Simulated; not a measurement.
# Reading a saddle point

A first-order saddle point of C$_{2}$H$_{5}$FO, closed shell, PBE0-D4/def2-TZVP, with one imaginary mode of 1499i cm⁻¹:

```csv
atom,x (Å),y (Å),z (Å)
H1,-0.7901,0.5778,0.5257
C2,0.5395,0.5179,0.4845
C3,0.5646,-0.7125,-0.1835
H4,1.2624,-1.5127,0.0752
O5,-0.3065,-1.0289,-1.0587
H6,-1.1181,-0.3447,-0.8874
F7,-1.8575,0.4797,-0.1167
H8,0.4932,1.3945,-0.1641
H9,1.2126,0.6290,1.3251
```

Computed with an electronic-structure code (basis: def2-TZVPP and def2-QZVPP); correlated methods freeze the cores. Extrapolation: Hartree–Fock as exp(−7.88 √X), correlation as X^−2.97.

Question: Which contacts change along the imaginary mode, and what lies on either side? (A judgement: the text doesn't fix the answer.)

Answer: By the calculation: The step is C₂H₄O (CC=O) + HF → C₂H₄O (C=CO) + HF, with the molecules in contact on both sides. Shortening one way: H1–F7, O5–H6; lengthening the same way: H1–C2, H6–F7.
```csv
pair,one side (Å),saddle (Å),other side (Å)
H1–F7,2.49,1.25,0.94
O5–H6,1.65,1.08,0.96
H1–C2,1.09,1.33,2.04
H6–F7,0.95,1.35,3.70
```

Question: Which side is lower, and how far does the saddle lie above each? (To be estimated.)

Answer: Computed: The side with H1–C2, H6–F7 short is lower by 13.83 kcal/mol; the saddle lies 41.01 kcal/mol above it and 27.18 kcal/mol above the other (CCSD(T) at an estimated basis limit (MP2 extrapolated from triple and quadruple zeta, plus CCSD(T) − MP2 in triple zeta); electronic energies).

No T1 diagnostic of these runs exceeds 0.019.

For scale, one of the runs: CCSD(T)/def2-TZVPP, 194 basis functions, launched by `dft run in.yaml --threads 4 --pin off --events-out ev --progress --plain --max-ram 9574MiB`. Hardware: 4 CPU threads of a Oxide Virtual Turin-like, shared host. Wall time 41 s; peak host memory 2.4 GiB.
